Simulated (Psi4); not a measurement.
# C3H2N2 (malononitrile): OMP2/cc-pVDZ (density fitting for correlation)

Aim: the energy change on altering one bond length of C3H2N2 (malononitrile) at OMP2/cc-pVDZ (density fitting for correlation), from 2 runs. 

The results are computed with Psi4 1.11.

## Step 1: The structure to begin with

C3H2N2 has 7 atoms, charge 0, and is taken as a singlet. As SMILES, `N#CCC#N`. Geometry: relaxed at PBE0-D4/def2-TZVP.

Bond lengths: N1–C2 1.147 Å, C2–C3 1.458 Å, C3–C4 1.458 Å, C4–N5 1.147 Å, C3–H6 1.094 Å, C3–H7 1.094 Å. Angles: N1–C2–C3 178.6°, C2–C3–C4 112.8°, C3–C4–N5 178.6°, C2–C3–H6 109.1°, C2–C3–H7 109.1°, C4–C3–H6 109.1°, C4–C3–H7 109.1°, H6–C3–H7 107.4°.

## Step 2: A single-point energy at OMP2/cc-pVDZ (density fitting for correlation)

File input.dat:

```
memory 2.2 GB

molecule m {
  0 1
  N     -1.10671810    -4.19808328     1.24325082
  C     -0.73916637    -2.08916782     0.89871595
  C     -0.30725057     0.60433441     0.51479919
  C      1.22475040     1.13387347    -1.71263989
  N      2.42699416     1.60107046    -3.45553429
  H      0.63133860     1.38488579     2.18406987
  H     -2.12996701     1.56308696     0.32730056
  units au
  symmetry c1
}

set puream true
set e_convergence 1e-09
set d_convergence 1e-08
set scf_type pk
set num_frozen_docc 5

E = energy("omp2/cc-pVDZ")
```

Run with:

```sh
psi4 -n 1 input.dat output.dat
```

output.dat:

```text
[...]
  Running in c1 symmetry.
[...]
  Nuclear repulsion =  125.494772572845463
[...]
  Multiplicity = 1
[...]
  Nalpha       = 17
  Nbeta        = 17
[...]
    Number of basis functions: 80
[...]
   @RHF iter   1:  -223.50339571205240   -1.19499e+00   6.58749e-03 DIIS/ADIIS
[...]
   @RHF iter  12:  -223.66125536747421   -8.01492e-12   8.41244e-09 DIIS
[...]
    Orbital Energies [Eh]
    ---------------------
    Doubly Occupied:
       1A    -15.609663     2A    -15.609662     3A    -11.360250
       4A    -11.313113     5A    -11.313099     6A     -1.264284
       7A     -1.250350     8A     -1.113817     9A     -0.792247
      10A     -0.729909    11A     -0.694710    12A     -0.589042
      13A     -0.583600    14A     -0.507636    15A     -0.503854
      16A     -0.491933    17A     -0.481165
[...]
  @RHF Final Energy:  -223.66125536747421
   => Energetics <=
    Nuclear Repulsion Energy =            125.4947725728454628
    One-Electron Energy =                -549.8953868992011849
    Two-Electron Energy =                 200.7393589588814962
    Total Energy =                       -223.6612553674742117
[...]
 Multipole Moments:
 ------------------------------------------------------------------------------------
     Multipole            Electronic (a.u.)      Nuclear  (a.u.)        Total (a.u.)
 ------------------------------------------------------------------------------------
 L = 1.  Multiply by 2.5417464519 to convert [e a0] to [Debye]
 Dipole X            :          0.4730915           -1.0318886           -0.5587971
 Dipole Y            :         -0.9306898            2.0298453            1.0991555
 Dipole Z            :         -0.7929043            1.7292235            0.9363192
 Magnitude           :                                                    1.5482540
[...]
	Warning: cc_lambda option is changed to TRUE
	For this residual convergence, default PCG convergence is:     1.00e-07
[...]
	DF-MP2 Total Energy (a.u.)         :  -224.34740730331907
[...]
	DF-MP2 Total Energy (a.u.)         :  -224.35899611741667
[...]
	DF-OMP2 Total Energy (a.u.)        :  -224.35899611741678
[...]
```

Wall time 17 s (1 thread of Intel Xeon Platinum 8259CL at 2.50GHz (Skylake/Cascade Lake), shared host); peak memory 0.28 GiB.

## Step 3: The distorted shape, same level

File c3h2n2.py:

```python
import psi4

psi4.set_memory(2200000000)
psi4.set_num_threads(1)
psi4.set_output_file('run.log', False)

mol = psi4.geometry("""
N     -0.991019    -2.361647     1.247282
C     -0.796519    -1.245657     1.064962
C     -0.567959     0.179683     0.861802
C      0.648110     0.600020    -0.906290
N      1.284310     0.847250    -1.828590
H     -0.071279     0.592733     1.745142
H     -1.532499     0.687033     0.762582
units angstrom
symmetry c1
""")

psi4.set_options({
    'basis': 'cc-pVDZ',
    'puream': True,
    'e_convergence': 1e-09,
    'd_convergence': 1e-08,
    'scf_type': 'pk',
    'num_frozen_docc': 5,
})

result = psi4.energy("omp2")
print('E =', round(result, 9))
```

Run with:

```sh
python c3h2n2.py
```

run.log:

```text
[...]
  Running in c1 symmetry.
[...]
  Nuclear repulsion =  113.799789361846280
[...]
  Multiplicity = 1
[...]
  Nalpha       = 17
  Nbeta        = 17
[...]
    Number of basis functions: 80
[...]
   @RHF iter   1:  -223.36851768031025   -1.72051e+00   6.85728e-03 DIIS/ADIIS
[...]
   @RHF iter  14:  -223.54116420945240   -4.14957e-12   6.85262e-09 DIIS
[...]
    Orbital Energies [Eh]
    ---------------------
    Doubly Occupied:
       1A    -15.635447     2A    -15.582241     3A    -11.433766
       4A    -11.333883     5A    -11.304927     6A     -1.277566
       7A     -1.222136     8A     -1.084419     9A     -0.757848
      10A     -0.699637    11A     -0.633178    12A     -0.605629
      13A     -0.553393    14A     -0.513929    15A     -0.488369
      16A     -0.476643    17A     -0.476579
[...]
  @RHF Final Energy:  -223.54116420945240
   => Energetics <=
    Nuclear Repulsion Energy =            113.7997893618462797
    One-Electron Energy =                -526.5227313891815584
    Two-Electron Energy =                 189.1817778178829030
    Total Energy =                       -223.5411642094524041
[...]
 Multipole Moments:
 ------------------------------------------------------------------------------------
     Multipole            Electronic (a.u.)      Nuclear  (a.u.)        Total (a.u.)
 ------------------------------------------------------------------------------------
 L = 1.  Multiply by 2.5417464519 to convert [e a0] to [Debye]
 Dipole X            :          0.3236668           -1.3314856           -1.0078188
 Dipole Y            :         -1.1512942            1.9262887            0.7749945
 Dipole Z            :         -0.5918476            2.1648194            1.5729718
 Magnitude           :                                                    2.0225121
[...]
	Warning: cc_lambda option is changed to TRUE
	For this residual convergence, default PCG convergence is:     1.00e-07
[...]
	DF-MP2 Total Energy (a.u.)         :  -224.23649026995741
[...]
	DF-MP2 Total Energy (a.u.)         :  -224.25406971766088
[...]
	DF-OMP2 Total Energy (a.u.)        :  -224.25406971766205
[...]
```

On the terminal:

```text
E = -224.254069718
```

Run time: 18 s. Hardware: 1 thread of Intel Xeon Platinum 8259CL at 2.50GHz (Skylake/Cascade Lake), shared host; peak memory 0.28 GiB.

## Step 4: Outcome

At OMP2/cc-pVDZ (density fitting for correlation), 5 core orbitals frozen:

| quantity | value |
| --- | --- |
| first shape: total energy | -224.35900 Eh |
| first shape: HOMO energy (Hartree–Fock orbitals) | -13.09 eV |
| first shape: LUMO energy (Hartree–Fock orbitals) | 3.61 eV |
| first shape: HOMO–LUMO gap (Hartree–Fock orbitals) | 16.70 eV |
| first shape: correlation energy (5 core orbitals frozen) | -697.7 mEh |
| distorted shape: total energy | -224.25407 Eh |
| distorted shape: HOMO energy (Hartree–Fock orbitals) | -12.97 eV |
| distorted shape: LUMO energy (Hartree–Fock orbitals) | -0.05 eV |
| distorted shape: HOMO–LUMO gap (Hartree–Fock orbitals) | 12.92 eV |
| distorted shape: correlation energy (5 core orbitals frozen) | -712.9 mEh |
| energy change with the C3–C4 bond stretched from 1.458 to 2.187 Å | 2.855 eV |

What this shows: With the C3–C4 bond stretched from 1.458 to 2.187 Å the energy rises by 2.86 eV (66 kcal/mol). The first shape isn't relaxed at this level, so the change isn't measured from a minimum.
